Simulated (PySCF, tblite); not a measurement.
# C6H11NO: Lewis adducts, part 2 of 2

tblite 0.8.0 and PySCF 2.14.0. Atoms count from 0. The steps go on from the part before.

### Step 10. Single point (C6H12NO−): wB97X-D3(BJ)/ma-def2-SVP in dichloromethane

Geometry: PBE0-D3(BJ)/ma-def2-SVP.

Job settings and geometry (Å):

```
{"job": {"kind": "sp", "xc": "wB97X", "basis": "ma-def2-SVP", "d3": "d3bj", "grid": 2, "solvent": "dichloromethane"}, "charge": -1, "multiplicity": 1}
C      0.046099     2.010869     0.159606
C     -0.042785     0.554563    -0.265962
C     -1.492152     0.056500    -0.457987
C     -1.470509    -1.411368    -0.016182
C      0.025673    -1.755571     0.248596
O      0.313623    -2.734676     1.046671
N      0.500150    -0.369578     0.684214
C      1.912436    -0.333614     0.874228
H     -0.454194     2.149643     1.133037
H     -0.442952     2.666347    -0.582122
H      1.091343     2.345196     0.262990
H      0.495990     0.457733    -1.248997
H     -2.171845     0.660738     0.168591
H     -1.814487     0.197695    -1.503829
H     -1.900176    -2.101630    -0.759617
H     -2.001703    -1.563878     0.937346
H      2.181560    -1.228424     1.459645
H      2.475730    -0.377344    -0.095493
H      2.246489     0.568727     1.418137
H      0.496942    -1.859257    -0.806607
```

What it wrote:

```text
final grid: 153912 points
cycle   1  E = -365.8466777435  dE = -5.144e-03  |g| = 4.851e-02  |ddm| = 2.467e+00
cycle   2  E = -365.8471252705  dE = -4.475e-04  |g| = 4.616e-02  |ddm| = 3.869e-01
cycle   3  E = -365.8475577416  dE = -4.325e-04  |g| = 7.656e-03  |ddm| = 1.540e-01
cycle   4  E = -365.8475944026  dE = -3.666e-05  |g| = 4.696e-03  |ddm| = 8.085e-02
cycle   5  E = -365.8476020252  dE = -7.623e-06  |g| = 1.005e-03  |ddm| = 2.751e-02
cycle   6  E = -365.8476024733  dE = -4.481e-07  |g| = 4.045e-04  |ddm| = 7.771e-03
cycle   7  E = -365.8476025507  dE = -7.742e-08  |g| = 1.271e-04  |ddm| = 4.358e-03
cycle   8  E = -365.8476025645  dE = -1.375e-08  |g| = 3.523e-05  |ddm| = 2.074e-03
cycle   9  E = -365.8476025656  dE = -1.159e-09  |g| = 1.473e-05  |ddm| = 3.393e-04
converged SCF energy = -365.8476025656
```

Run time: 37 s. Hardware: 1 thread of Intel Xeon Platinum 8259CL at 2.50GHz, shared host; peak memory 1.2 GiB.

### Step 11. Single point (C₆H₁₁NO): wB97X-D3(BJ)/ma-def2-SVP in dichloromethane

Geometry: PBE0-D3(BJ)/ma-def2-SVP.

Job settings and geometry (Å):

```
{"job": {"kind": "sp", "xc": "wB97X", "basis": "ma-def2-SVP", "d3": "d3bj", "grid": 2, "solvent": "dichloromethane"}, "charge": 0, "multiplicity": 1}
C     -0.081042     1.849186     0.460740
C      0.054857     0.622632    -0.434514
C     -1.296545     0.022538    -0.863461
C     -1.557466    -1.083901     0.153526
C     -0.174119    -1.472673     0.642946
O      0.120230    -2.459117     1.287883
N      0.690683    -0.494629     0.243011
C      2.079898    -0.500753     0.597713
H     -0.703774     1.627464     1.341574
H     -0.548467     2.677945    -0.092082
H      0.899072     2.199162     0.817875
H      0.658926     0.894430    -1.318700
H     -2.087937     0.784060    -0.903146
H     -1.201879    -0.409623    -1.871209
H     -2.079304    -1.962875    -0.247699
H     -2.135100    -0.736944     1.026250
H      2.310658    -1.478933     1.039862
H      2.711726    -0.346678    -0.292385
H      2.322948     0.281292     1.337095
```

What it wrote:

```text
final grid: 148544 points
cycle   1  E = -365.1878727086  dE = -1.412e-03  |g| = 3.784e-02  |ddm| = 5.000e-01
cycle   2  E = -365.1878874976  dE = -1.479e-05  |g| = 4.307e-02  |ddm| = 1.149e-01
cycle   3  E = -365.1882386401  dE = -3.511e-04  |g| = 5.405e-03  |ddm| = 5.654e-02
cycle   4  E = -365.1882549990  dE = -1.636e-05  |g| = 1.950e-03  |ddm| = 2.454e-02
cycle   5  E = -365.1882569514  dE = -1.952e-06  |g| = 5.990e-04  |ddm| = 6.581e-03
cycle   6  E = -365.1882571375  dE = -1.861e-07  |g| = 1.989e-04  |ddm| = 2.751e-03
cycle   7  E = -365.1882571600  dE = -2.255e-08  |g| = 1.027e-04  |ddm| = 1.305e-03
cycle   8  E = -365.1882571640  dE = -3.936e-09  |g| = 1.782e-05  |ddm| = 4.562e-04
converged SCF energy = -365.1882571640
```

Run time: 33 s. Hardware: 1 thread of Intel Xeon Platinum 8259CL at 2.50GHz, shared host; peak memory 1.2 GiB.

### Step 12. Lewis adducts: wB97X-D3(BJ)/ma-def2-SVP

This step combines the energies above: geometries from PBE0-D3(BJ)/ma-def2-SVP, zero-point and thermal terms from GFN2-xTB.

Settings changed since step 11:

```diff
@@ -1,2 +1,2 @@
-{"job": {"kind": "sp", "xc": "wB97X", "basis": "ma-def2-SVP", "d3": "d3bj", "grid": 2, "solvent": "dichloromethane"}, "charge": 0, "multiplicity": 1}
+{"job": {"kind": "la", "atoms": [4], "partners": ["H-", "F-"], "geom": {"xc": "PBE0", "basis": "ma-def2-SVP", "d3": "d3bj", "grid": 1}, "level": {"xc": "wB97X", "basis": "ma-def2-SVP", "d3": "d3bj", "solvents": ["dichloromethane"]}}, "charge": 0, "multiplicity": 1}
 C     -0.081042     1.849186     0.460740
```

Output (the driver's rows laid out field by field):

```text
Lewis adducts, wB97X-D3(BJ)/ma-def2-SVP // PBE0-D3(BJ)/ma-def2-SVP

row 1
  formula                 C6H12NO
  charge                  -1
  multiplicity            1
  smiles                  C[C@@H]1CC[C@H]([O-])N1C
  kept                    yes
  pieces                  1
  point_group             C1
  partner                 H-
  start_atom              4
  bound_to                4 C 1.16
  nearest                 4 C 1.16
  parent_bonds_kept       yes
  electronic              99.89
  enthalpy                89.45
  free_energy             56.84
  solution                dichloromethane 10.8
  partner_charge          -0.045
```

Wall time 12 min (1 thread of Intel Xeon Platinum 8259CL at 2.50GHz, shared host); peak memory 0.32 GiB.

Some single points behind these values are not shown above.

Energy given off on binding (kJ/mol, gas phase, 298 K for the thermal columns):

```csv
partner,nearest atom,electronic,enthalpy,free energy
H-,"C4, 1.16 Å",99.9,89.5,56.8
```

Enthalpies in a continuum (kJ/mol, same sign): dichloromethane: H- 10.8.

### Step 13. Single point (C6H11NO): TPSS-D3(BJ)/ma-def2-SVP

Geometry: PBE0-D3(BJ)/ma-def2-SVP.

Settings changed since step 12:

```diff
@@ -1,2 +1,2 @@
-{"job": {"kind": "la", "atoms": [4], "partners": ["H-", "F-"], "geom": {"xc": "PBE0", "basis": "ma-def2-SVP", "d3": "d3bj", "grid": 1}, "level": {"xc": "wB97X", "basis": "ma-def2-SVP", "d3": "d3bj", "solvents": ["dichloromethane"]}}, "charge": 0, "multiplicity": 1}
+{"job": {"kind": "sp", "xc": "TPSS", "basis": "ma-def2-SVP", "d3": "d3bj", "grid": 3}, "charge": 0, "multiplicity": 1}
 C     -0.081042     1.849186     0.460740
```

What it wrote:

```text
coarse grid: 68576 points
cycle   1  E = -364.9141365761  dE =  8.183e-01  |g| = 9.044e-01  |ddm| = 5.920e+00
cycle   2  E = -363.0202357610  dE =  1.894e+00  |g| = 2.755e+00  |ddm| = 1.160e+02
cycle   3  E = -365.0421936626  dE = -2.022e+00  |g| = 4.329e-01  |ddm| = 1.160e+02
cycle   4  E = -365.0794881466  dE = -3.729e-02  |g| = 2.453e-01  |ddm| = 1.097e+00
cycle   5  E = -365.0922056889  dE = -1.272e-02  |g| = 8.951e-02  |ddm| = 4.679e-01
cycle   6  E = -365.0938971184  dE = -1.691e-03  |g| = 2.102e-02  |ddm| = 1.741e-01
cycle   7  E = -365.0940016094  dE = -1.045e-04  |g| = 4.504e-03  |ddm| = 4.394e-02
cycle   8  E = -365.0940057884  dE = -4.179e-06  |g| = 1.713e-03  |ddm| = 1.263e-02
final grid: 220584 points
cycle   9  E = -365.0941425398  dE =  7.162e-07  |g| = 2.628e-03  |ddm| = 1.784e-02
cycle  10  E = -365.0941391791  dE =  3.361e-06  |g| = 4.565e-03  |ddm| = 1.261e-02
cycle  11  E = -365.0941439929  dE = -4.814e-06  |g| = 1.075e-03  |ddm| = 8.404e-03
cycle  12  E = -365.0941442398  dE = -2.470e-07  |g| = 1.131e-04  |ddm| = 1.743e-03
cycle  13  E = -365.0941442423  dE = -2.497e-09  |g| = 2.265e-05  |ddm| = 2.103e-04
converged SCF energy = -365.0941442423
```

It took 94 s on 1 thread of Intel Xeon Platinum 8259CL at 2.50GHz, shared host; peak memory 0.76 GiB.

### Step 14. Single point (C₆H₁₂NO−): TPSS-D3(BJ)/ma-def2-SVP

Geometry: PBE0-D3(BJ)/ma-def2-SVP.

Job settings and geometry (Å):

```
{"job": {"kind": "sp", "xc": "TPSS", "basis": "ma-def2-SVP", "d3": "d3bj", "grid": 3}, "charge": -1, "multiplicity": 1}
C      0.046099     2.010869     0.159606
C     -0.042785     0.554563    -0.265962
C     -1.492152     0.056500    -0.457987
C     -1.470509    -1.411368    -0.016182
C      0.025673    -1.755571     0.248596
O      0.313623    -2.734676     1.046671
N      0.500150    -0.369578     0.684214
C      1.912436    -0.333614     0.874228
H     -0.454194     2.149643     1.133037
H     -0.442952     2.666347    -0.582122
H      1.091343     2.345196     0.262990
H      0.495990     0.457733    -1.248997
H     -2.171845     0.660738     0.168591
H     -1.814487     0.197695    -1.503829
H     -1.900176    -2.101630    -0.759617
H     -2.001703    -1.563878     0.937346
H      2.181560    -1.228424     1.459645
H      2.475730    -0.377344    -0.095493
H      2.246489     0.568727     1.418137
H      0.496942    -1.859257    -0.806607
```

What it wrote:

```text
coarse grid: 71048 points
cycle   1  E = -365.3837711193  dE =  6.992e-01  |g| = 1.061e+00  |ddm| = 6.004e+00
cycle   2  E = -354.6333321875  dE =  1.075e+01  |g| = 3.637e+00  |ddm| = 1.872e+03
cycle   3  E = -365.4643214206  dE = -1.083e+01  |g| = 8.338e-01  |ddm| = 1.871e+03
cycle   4  E = -365.6256257679  dE = -1.613e-01  |g| = 3.846e-01  |ddm| = 2.703e+00
cycle   5  E = -365.6501809353  dE = -2.456e-02  |g| = 2.918e-01  |ddm| = 3.704e+00
cycle   6  E = -365.6660128000  dE = -1.583e-02  |g| = 1.075e-01  |ddm| = 4.223e+00
cycle   7  E = -365.6683258673  dE = -2.313e-03  |g| = 3.797e-02  |ddm| = 1.666e+00
cycle   8  E = -365.6686068207  dE = -2.810e-04  |g| = 1.205e-02  |ddm| = 5.086e-01
cycle   9  E = -365.6686360765  dE = -2.926e-05  |g| = 2.516e-03  |ddm| = 2.058e-01
cycle  10  E = -365.6686373750  dE = -1.299e-06  |g| = 8.275e-04  |ddm| = 1.498e-02
final grid: 230392 points
cycle  11  E = -365.6686454297  dE =  3.014e-08  |g| = 1.529e-03  |ddm| = 4.535e-02
cycle  12  E = -365.6686442493  dE =  1.180e-06  |g| = 2.667e-03  |ddm| = 5.721e-02
cycle  13  E = -365.6686459956  dE = -1.746e-06  |g| = 3.361e-04  |ddm| = 4.463e-02
cycle  14  E = -365.6686460194  dE = -2.377e-08  |g| = 3.637e-05  |ddm| = 5.960e-03
cycle  15  E = -365.6686460197  dE = -2.970e-10  |g| = 9.428e-06  |ddm| = 1.938e-04
converged SCF energy = -365.6686460197
```

Wall time 1.7 min (1 thread of Intel Xeon Platinum 8259CL at 2.50GHz, shared host); peak memory 0.76 GiB.

### Step 15. Single point (H−): TPSS-D3(BJ)/aug-cc-pVQZ

Geometry: atom.

Job settings and geometry (Å):

```
{"job": {"kind": "sp", "xc": "TPSS", "basis": "aug-cc-pVQZ", "d3": "d3bj", "grid": 3}, "charge": -1, "multiplicity": 1}
H      0.000000     0.000000     0.000000
```

What it wrote:

```text
coarse grid: 2472 points
cycle   1  E = -0.4674389173  dE = -2.181e-02  |g| = 2.664e-01  |ddm| = 6.662e-01
cycle   2  E = -0.3890166352  dE =  7.842e-02  |g| = 2.192e-01  |ddm| = 3.611e+00
cycle   3  E = -0.5279868889  dE = -1.390e-01  |g| = 1.023e-01  |ddm| = 2.988e+00
cycle   4  E = -0.5315328926  dE = -3.546e-03  |g| = 7.182e-02  |ddm| = 2.164e-01
cycle   5  E = -0.5350949702  dE = -3.562e-03  |g| = 1.808e-02  |ddm| = 1.780e-01
cycle   6  E = -0.5353471371  dE = -2.522e-04  |g| = 2.259e-03  |ddm| = 5.586e-02
cycle   7  E = -0.5353498526  dE = -2.715e-06  |g| = 1.176e-03  |ddm| = 1.343e-02
final grid: 9808 points
cycle   8  E = -0.5353407063  dE =  1.332e-06  |g| = 1.649e-03  |ddm| = 1.183e-02
cycle   9  E = -0.5353376354  dE =  3.071e-06  |g| = 2.474e-03  |ddm| = 1.907e-02
cycle  10  E = -0.5353431943  dE = -5.559e-06  |g| = 9.933e-06  |ddm| = 1.122e-02
cycle  11  E = -0.5353431944  dE = -9.662e-11  |g| = 1.039e-06  |ddm| = 7.433e-05
converged SCF energy = -0.5353431944
```

It took 0.36 s on 1 thread of Intel Xeon Platinum 8259CL at 2.50GHz, shared host; peak memory 0.76 GiB.

### Step 16. Single point (C6H12NO−): TPSS-D3(BJ)/ma-def2-SVP in acetone

Geometry: PBE0-D3(BJ)/ma-def2-SVP.

Job settings and geometry (Å):

```
{"job": {"kind": "sp", "xc": "TPSS", "basis": "ma-def2-SVP", "d3": "d3bj", "grid": 3, "solvent": "acetone"}, "charge": -1, "multiplicity": 1}
C      0.046099     2.010869     0.159606
C     -0.042785     0.554563    -0.265962
C     -1.492152     0.056500    -0.457987
C     -1.470509    -1.411368    -0.016182
C      0.025673    -1.755571     0.248596
O      0.313623    -2.734676     1.046671
N      0.500150    -0.369578     0.684214
C      1.912436    -0.333614     0.874228
H     -0.454194     2.149643     1.133037
H     -0.442952     2.666347    -0.582122
H      1.091343     2.345196     0.262990
H      0.495990     0.457733    -1.248997
H     -2.171845     0.660738     0.168591
H     -1.814487     0.197695    -1.503829
H     -1.900176    -2.101630    -0.759617
H     -2.001703    -1.563878     0.937346
H      2.181560    -1.228424     1.459645
H      2.475730    -0.377344    -0.095493
H      2.246489     0.568727     1.418137
H      0.496942    -1.859257    -0.806607
```

What it wrote:

```text
final grid: 230392 points
cycle   1  E = -365.7615394223  dE = -4.436e-03  |g| = 1.093e-01  |ddm| = 6.602e+00
cycle   2  E = -365.7501160854  dE =  1.142e-02  |g| = 2.564e-01  |ddm| = 2.465e+00
cycle   3  E = -365.7645797228  dE = -1.446e-02  |g| = 2.217e-02  |ddm| = 1.867e+00
cycle   4  E = -365.7646862800  dE = -1.066e-04  |g| = 9.571e-03  |ddm| = 7.570e-02
cycle   5  E = -365.7647044155  dE = -1.814e-05  |g| = 2.529e-03  |ddm| = 3.249e-02
cycle   6  E = -365.7647056755  dE = -1.260e-06  |g| = 6.733e-04  |ddm| = 8.292e-03
cycle   7  E = -365.7647057785  dE = -1.030e-07  |g| = 1.596e-04  |ddm| = 4.137e-03
cycle   8  E = -365.7647057848  dE = -6.275e-09  |g| = 5.282e-05  |ddm| = 6.768e-04
converged SCF energy = -365.7647057848
```

Wall time 65 s (1 thread of Intel Xeon Platinum 8259CL at 2.50GHz, shared host); peak memory 1.2 GiB.

### Step 17. Single point (C6H11NO): TPSS-D3(BJ)/ma-def2-SVP in acetone

Geometry: PBE0-D3(BJ)/ma-def2-SVP.

Job settings and geometry (Å):

```
{"job": {"kind": "sp", "xc": "TPSS", "basis": "ma-def2-SVP", "d3": "d3bj", "grid": 3, "solvent": "acetone"}, "charge": 0, "multiplicity": 1}
C     -0.081042     1.849186     0.460740
C      0.054857     0.622632    -0.434514
C     -1.296545     0.022538    -0.863461
C     -1.557466    -1.083901     0.153526
C     -0.174119    -1.472673     0.642946
O      0.120230    -2.459117     1.287883
N      0.690683    -0.494629     0.243011
C      2.079898    -0.500753     0.597713
H     -0.703774     1.627464     1.341574
H     -0.548467     2.677945    -0.092082
H      0.899072     2.199162     0.817875
H      0.658926     0.894430    -1.318700
H     -2.087937     0.784060    -0.903146
H     -1.201879    -0.409623    -1.871209
H     -2.079304    -1.962875    -0.247699
H     -2.135100    -0.736944     1.026250
H      2.310658    -1.478933     1.039862
H      2.711726    -0.346678    -0.292385
H      2.322948     0.281292     1.337095
```

What it wrote:

```text
final grid: 220584 points
cycle   1  E = -365.1034711127  dE = -9.336e-05  |g| = 9.568e-02  |ddm| = 7.532e-01
cycle   2  E = -365.0901410237  dE =  1.333e-02  |g| = 2.727e-01  |ddm| = 5.670e-01
cycle   3  E = -365.1055056106  dE = -1.536e-02  |g| = 1.211e-02  |ddm| = 3.927e-01
cycle   4  E = -365.1055414224  dE = -3.581e-05  |g| = 4.085e-03  |ddm| = 2.946e-02
cycle   5  E = -365.1055450695  dE = -3.647e-06  |g| = 7.267e-04  |ddm| = 6.318e-03
cycle   6  E = -365.1055451494  dE = -7.990e-08  |g| = 3.914e-04  |ddm| = 1.358e-03
cycle   7  E = -365.1055451821  dE = -3.270e-08  |g| = 7.827e-05  |ddm| = 5.343e-04
cycle   8  E = -365.1055451837  dE = -1.533e-09  |g| = 2.013e-05  |ddm| = 1.596e-04
converged SCF energy = -365.1055451837
```

It took 64 s on 1 thread of Intel Xeon Platinum 8259CL at 2.50GHz, shared host; peak memory 1.2 GiB.

### Step 18. Single point (H−): TPSS-D3(BJ)/aug-cc-pVQZ in acetone

Geometry: atom.

Job settings and geometry (Å):

```
{"job": {"kind": "sp", "xc": "TPSS", "basis": "aug-cc-pVQZ", "d3": "d3bj", "grid": 3, "solvent": "acetone"}, "charge": -1, "multiplicity": 1}
H      0.000000     0.000000     0.000000
```

What it wrote:

```text
final grid: 9808 points
cycle   1  E = -0.6492074989  dE = -2.637e-02  |g| = 1.170e-01  |ddm| = 9.945e-01
cycle   2  E = -0.6534191721  dE = -4.212e-03  |g| = 4.177e-02  |ddm| = 3.893e-01
cycle   3  E = -0.6546397718  dE = -1.221e-03  |g| = 6.366e-03  |ddm| = 1.447e-01
cycle   4  E = -0.6546539705  dE = -1.420e-05  |g| = 1.311e-04  |ddm| = 1.251e-02
cycle   5  E = -0.6546539816  dE = -1.112e-08  |g| = 1.106e-05  |ddm| = 7.910e-04
cycle   6  E = -0.6546539816  dE = -4.610e-11  |g| = 5.656e-07  |ddm| = 7.154e-05
converged SCF energy = -0.6546539816
```

It took 0.39 s on 1 thread of Intel Xeon Platinum 8259CL at 2.50GHz, shared host; peak memory 0.66 GiB.

### Step 19. Lewis adducts: TPSS-D3(BJ)/ma-def2-SVP

This step combines the energies above: geometries from PBE0-D3(BJ)/ma-def2-SVP, zero-point and thermal terms from GFN2-xTB.

Job settings and geometry (Å):

```
{"job": {"kind": "la", "atoms": [4], "partners": ["H-", "F-"], "geom": {"xc": "PBE0", "basis": "ma-def2-SVP", "d3": "d3bj", "grid": 1}, "level": {"xc": "TPSS", "basis": "ma-def2-SVP", "d3": "d3bj", "grid": 3, "solvents": ["acetone"]}}, "charge": 0, "multiplicity": 1}
C     -0.081042     1.849186     0.460740
C      0.054857     0.622632    -0.434514
C     -1.296545     0.022538    -0.863461
C     -1.557466    -1.083901     0.153526
C     -0.174119    -1.472673     0.642946
O      0.120230    -2.459117     1.287883
N      0.690683    -0.494629     0.243011
C      2.079898    -0.500753     0.597713
H     -0.703774     1.627464     1.341574
H     -0.548467     2.677945    -0.092082
H      0.899072     2.199162     0.817875
H      0.658926     0.894430    -1.318700
H     -2.087937     0.784060    -0.903146
H     -1.201879    -0.409623    -1.871209
H     -2.079304    -1.962875    -0.247699
H     -2.135100    -0.736944     1.026250
H      2.310658    -1.478933     1.039862
H      2.711726    -0.346678    -0.292385
H      2.322948     0.281292     1.337095
```

Output (the driver's rows laid out field by field):

```text
Lewis adducts, TPSS-D3(BJ)/ma-def2-SVP // PBE0-D3(BJ)/ma-def2-SVP

row 1
  formula                 C6H12NO
  charge                  -1
  multiplicity            1
  smiles                  C[C@@H]1CC[C@H]([O-])N1C
  kept                    yes
  pieces                  1
  point_group             C1
  partner                 H-
  start_atom              4
  bound_to                4 C 1.16
  nearest                 4 C 1.16
  parent_bonds_kept       yes
  electronic              102.81
  enthalpy                92.37
  free_energy             59.76
  solution                acetone 1.4
  partner_charge          -0.047
```

Run time: 5.5 min. Hardware: 1 thread of Intel Xeon Platinum 8259CL at 2.50GHz, shared host; peak memory 0.66 GiB.

Energy given off on binding (kJ/mol, gas phase, 298 K for the thermal columns):

```csv
partner,nearest atom,electronic,enthalpy,free energy
H-,"C4, 1.16 Å",102.8,92.4,59.8
```

Enthalpies in a continuum (kJ/mol, same sign): acetone: H- 1.4.

### Step 20. Outcome

This closing draws on all 2 parts.

| quantity | value |
| --- | --- |
| strongest single infrared mode (GFN2-xTB) | 1775 cm⁻¹, 658 km/mol |
| zero-point energy (GFN2-xTB) | 102.4 kcal/mol |
| point group | C1 |
| rotational constants (main isotopes) | 2.78, 2.13, 1.41 GHz |
| binding enthalpy (−ΔH), H- (wB97X-D3(BJ)/ma-def2-SVP) | 89.5 kJ/mol |
| binding enthalpy (−ΔH), H- (TPSS-D3(BJ)/ma-def2-SVP) | 92.4 kJ/mol |

In words: No mode is imaginary among the 51: a minimum at this level. The strongest single mode, at 1775 cm⁻¹, moves mainly C4. GFN2-xTB is a fitted tight-binding method: band positions and strengths are rough. Its intensities can rank the bands wrongly. Relaxing lowered the energy by 0.040 eV in 5 steps; the close pair that moved most is C4–N6, from 1.350 to 1.365 Å (PBE0/ma-def2-SVP). The binding enthalpy (−ΔH) at H- is 89.5 kJ/mol at wB97X-D3(BJ)/ma-def2-SVP; zero-point and thermal terms move it by -10.4 kJ/mol from the electronic value.
